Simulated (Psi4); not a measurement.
# AlH3 (SMILES [AlH3]) at BHLYP/def2-TZVPPD

What is the vertical electron affinity of AlH3 at BHLYP/def2-TZVPPD? 

The results are computed with Psi4 1.11.

1 further run of the same task is left out (set aside as unsound or not needed).

## Step 1: The system as given

AlH3 has 4 atoms, charge 0, and is taken as a singlet. As SMILES, `[AlH3]`. The shape is that of a PBE0-D4/def2-TZVP optimisation.

Bond lengths: Al1–H2 1.586 Å, Al1–H3 1.586 Å, Al1–H4 1.586 Å. Angles: H2–Al1–H3 120.0°, H2–Al1–H4 120.0°, H3–Al1–H4 120.0°.

## Step 2: Energy and gradient at BHLYP/def2-TZVPPD

run.py reads:

```python
import psi4

psi4.set_memory(2200000000)
psi4.set_num_threads(1)
psi4.core.set_output_file('alh3.out', False)

m = psi4.geometry("""
0 1
Al
H 1 1.585784
H 1 1.585759 2 120.00306
H 1 1.585852 3 119.9976 2 179.94931
units angstrom
symmetry c1
""")

options = {'puream': True, 'e_convergence': 1e-09, 'd_convergence': 1e-08, 'scf_type': 'pk', 'dft_radial_points': 99, 'dft_spherical_points': 590}
psi4.set_options(options)

e_tot, wfn = psi4.gradient('bhhlyp/def2-TZVPPD', return_wfn=True)
print('gradient / Eh bohr^-1')
print(e_tot.np.round(6))
print(f'energy = {wfn.energy():.10f} Eh')
for k, v in sorted(psi4.core.scalar_variables().items()):
    print(f'{k:45s} {v:18.10f}')
```

Command:

```bash
python run.py
```

alh3.out:

```text
[...]
  Running in c1 symmetry.
[...]
  Nuclear repulsion =   13.592190520681132
[...]
  Multiplicity = 1
[...]
  Nalpha       = 8
  Nbeta        = 8
[...]
    Number of basis functions: 99
[...]
   @RKS iter   1:  -244.19239214764329   -5.05070e-01   1.91234e-03 ADIIS/DIIS
[...]
   @RKS iter   7:  -244.20373272639941   -2.12879e-11   6.65272e-09 DIIS
[...]
    Orbital Energies [Eh]
    ---------------------
    Doubly Occupied:
       1A    -56.967988     2A     -4.427280     3A     -2.894713
       4A     -2.888080     5A     -2.888080     6A     -0.485170
       7A     -0.360119     8A     -0.360107
[...]
  @RKS Final Energy:  -244.20373272639941
   => Energetics <=
    Nuclear Repulsion Energy =             13.5921905206811324
    One-Electron Energy =                -365.7726238052999861
    Two-Electron Energy =                 118.1349115356648269
    DFT Exchange-Correlation Energy =     -10.1582109774453730
    Empirical Dispersion Energy =           0.0000000000000000
    VV10 Nonlocal Energy =                  0.0000000000000000
    Total Energy =                       -244.2037327263994086
[...]
 Multipole Moments:
 ------------------------------------------------------------------------------------
     Multipole            Electronic (a.u.)      Nuclear  (a.u.)        Total (a.u.)
 ------------------------------------------------------------------------------------
 L = 1.  Multiply by 2.5417464519 to convert [e a0] to [Debye]
 Dipole X            :          0.0018305           -0.0010622            0.0007684
 Dipole Y            :          0.0002150           -0.0001152            0.0000999
 Dipole Z            :          0.0001265           -0.0000687            0.0000578
 Magnitude           :                                                    0.0007770
[...]
  -Total Gradient:
     Atom            X                  Y                   Z
    ------   -----------------  -----------------  -----------------
       1        0.000044556405     0.000021912774     0.000007613789
       2       -0.000013730545    -0.000001163320     0.004376411763
       3       -0.000013730674     0.003783337375    -0.002186868142
       4       -0.000017095798    -0.003804210649    -0.002197022521
[...]
```

On the terminal:

```text
gradient / Eh bohr^-1
[[ 4.500e-05  2.200e-05  8.000e-06]
 [-1.400e-05 -1.000e-06  4.376e-03]
 [-1.400e-05  3.783e-03 -2.187e-03]
 [-1.700e-05 -3.804e-03 -2.197e-03]]
energy = -244.2037327264 Eh
CURRENT ENERGY                                   -244.2037327264
CURRENT REFERENCE ENERGY                         -244.2037327264
DD SOLVATION ENERGY                                 0.0000000000
DFT FUNCTIONAL TOTAL ENERGY                      -244.2037327264
DFT TOTAL ENERGY                                 -244.2037327264
DFT VV10 ENERGY                                     0.0000000000
DFT XC ENERGY                                     -10.1582109774
GRID ELECTRONS ALPHA                                8.0000000030
GRID ELECTRONS BETA                                 8.0000000030
GRID ELECTRONS TOTAL                               16.0000000059
NUCLEAR REPULSION ENERGY                           13.5921905207
ONE-ELECTRON ENERGY                              -365.7726238053
PCM POLARIZATION ENERGY                             0.0000000000
PE ENERGY                                           0.0000000000
SCF ITERATION ENERGY                             -244.2037327264
SCF ITERATIONS                                      7.0000000000
SCF TOTAL ENERGY                                 -244.2037327264
TWO-ELECTRON ENERGY                               118.1349115357
XC GRID RADIAL POINTS                              99.0000000000
XC GRID SPHERICAL POINTS                          590.0000000000
XC GRID TOTAL POINTS                           226478.0000000000
```

Run time: 14 s. Hardware: 1 thread of AMD EPYC 7R43 (Zen 3), shared host; peak memory 0.98 GiB.

## Step 3: The doublet anion

job.dat reads:

```
memory 2.2 GB

molecule system {
  -1 2
  Al
  H 1 1.585784
  H 1 1.585759 2 120.00306
  H 1 1.585852 3 119.9976 2 179.94931
  symmetry c1
  no_reorient
  no_com
}

set {
  reference            uks
  puream               true
  e_convergence        1e-09
  d_convergence        1e-08
  scf_type             pk
  dft_radial_points    99
  dft_spherical_points 590
  maxiter              100
}

e, wfn = gradient("bhhlyp/def2-TZVPPD", return_wfn=True)
```

Command:

```bash
psi4 -i job.dat -o job.out -n 1
```

job.out:

```text
[...]
  Running in c1 symmetry.
[...]
  Nuclear repulsion =   13.592190520681132
[...]
  Multiplicity = 2
[...]
  Nalpha       = 9
  Nbeta        = 8
[...]
    Number of basis functions: 99
[...]
   @UKS iter   1:  -244.14307197142682   -4.55750e-01   2.80583e-03 DIIS/ADIIS
[...]
   @UKS iter  10:  -244.19894124364129   -4.91696e-12   2.71362e-09 DIIS
[...]
   @S^2 Observed:                7.545784188E-01
[...]
    Orbital Energies [Eh]
    ---------------------
    Alpha Occupied:
       1A    -56.715615     2A     -4.176690     3A     -2.644953
       4A     -2.638760     5A     -2.638760     6A     -0.270964
       7A     -0.144869     8A     -0.144859     9A      0.047256
    Alpha Virtual:
      10A      0.153214    11A      0.205725    12A      0.214385
      13A      0.214387    14A      0.223947    15A      0.223947
      16A      0.255922    17A      0.255924    18A      0.314839
      19A      0.340130    20A      0.359754    21A      0.359762
      22A      0.394357    23A      0.408742    24A      0.408743
      25A      0.425354    26A      0.455501    27A      0.455503
[...]
  @UKS Final Energy:  -244.19894124364129
   => Energetics <=
    Nuclear Repulsion Energy =             13.5921905206811324
    One-Electron Energy =                -369.5688920416450856
    Two-Electron Energy =                 122.0223561119960607
    DFT Exchange-Correlation Energy =     -10.2445958346734045
    Empirical Dispersion Energy =           0.0000000000000000
    VV10 Nonlocal Energy =                  0.0000000000000000
    Total Energy =                       -244.1989412436412863
[...]
 Multipole Moments:
 ------------------------------------------------------------------------------------
     Multipole            Electronic (a.u.)      Nuclear  (a.u.)        Total (a.u.)
 ------------------------------------------------------------------------------------
 L = 1.  Multiply by 2.5417464519 to convert [e a0] to [Debye]
 Dipole X            :         -0.0003940           -0.0010622           -0.0014562
 Dipole Y            :          0.0002229           -0.0001152            0.0001077
 Dipole Z            :          0.0001231           -0.0000687            0.0000544
 Magnitude           :                                                    0.0014612
[...]
  -Total Gradient:
     Atom            X                  Y                   Z
    ------   -----------------  -----------------  -----------------
       1       -0.000051095258     0.000020154908     0.000006701543
       2        0.000016224519    -0.000000942233    -0.003178634891
       3        0.000016224344    -0.002758969271     0.001591076638
       4        0.000018645864     0.002739637043     0.001580982033
[...]
```

Wall time 26 s (1 thread of AMD EPYC 7R43 (Zen 3), shared host); peak memory 0.98 GiB.

## Step 4: Summary of results

Level: BHLYP/def2-TZVPPD.

| quantity | value |
| --- | --- |
| singlet AlH3: total energy | -244.20373 Eh |
| singlet AlH3: dipole moment | 0.00 D |
| singlet AlH3: HOMO energy | -9.80 eV |
| singlet AlH3: LUMO energy | -1.00 eV |
| singlet AlH3: HOMO–LUMO gap | 8.80 eV |
| singlet AlH3: largest force on an atom | 0.226 eV/Å |
| doublet anion: total energy | -244.19894 Eh |
| doublet anion: HOMO energy (highest over α and β) | 1.29 eV |
| doublet anion: LUMO energy (lowest over α and β) | 4.17 eV |
| doublet anion: ⟨S²⟩ | 0.755 |
| doublet anion: largest force on an atom | 0.164 eV/Å |
| vertical electron affinity (to the doublet anion) | -0.130 eV |

**Reading.** The anion lies 0.13 eV (12.6 kJ/mol) above the neutral: the electron isn't bound at this level, and such a value depends on the basis. The HOMO (doublet anion) lies at positive energy, 1.29 eV; only total energies tell whether the electron is bound.
